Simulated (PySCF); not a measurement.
Gas-phase reaction: 2 t-C₂H₂Cl₂ ⇌ 2 CCl₂ + C₂H₄

Energies from PySCF, thermal terms from the rigid-rotor harmonic-oscillator model, ideal gas at 1 bar. † marks an energy on the PBE0/def2-TZVP geometry and frequencies; other levels use their own. CCSD(T) freezes the core. 6-31G* has spherical d functions here. All species are closed-shell singlets. B3LYP is the form with VWN-RPA correlation. CCSD(T) isn't extrapolated to the basis-set limit. Warning, large T1 diagnostic: CCl₂ (CCSD(T)/def2-TZVPP†).

ωB97M-V/def2-TZVP† gives ΔH°(298 K) = 502 kJ.

Question: What do LDA/def2-TZVP†, B3LYP/6-31G*, CCSD(T)/def2-TZVPP† give?

Answer: LDA/def2-TZVP†: 567 kJ; B3LYP/6-31G*: 517 kJ; CCSD(T)/def2-TZVPP†: 500 kJ. For scale, ΔH°(298 K) is 502 kJ at this level, 518 kJ at ωB97X-V/def2-TZVP†, and runs from 449 to 577 kJ over the 20 levels computed.
